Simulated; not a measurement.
OS, SMILES `O=S` (charge 0, multiplicity 3).

Z-matrix (Å, degrees):
```
O
S 1 1.4899
```
Charge 0, spin multiplicity 3.

Frozen-core energies in 6-31g from the program at a geometry from B3LYP-D3(BJ)/def2-TZVP; the HF reference has <S^2> = 2.03 and the T1 diagnostic is 0.014.

```tsv
level	energy (Ha)
HF	-472.23369
MP2	-472.40851
CCSD	-472.40873
CCSD(T)	-472.41264
```

Q: Estimate the energies of CCSDT, CCSDT(Q) and full CI, and give each level's error against full CI.

A: 
```csv
level,energy (Ha),error against full CI (mHa)
MP2,-472.40851,5.82
CCSD,-472.40873,5.61
CCSD(T),-472.41264,1.69
CCSDT,-472.41290,1.43
CCSDT(Q),-472.41434,-0.01
full CI,-472.41433,0.00
```
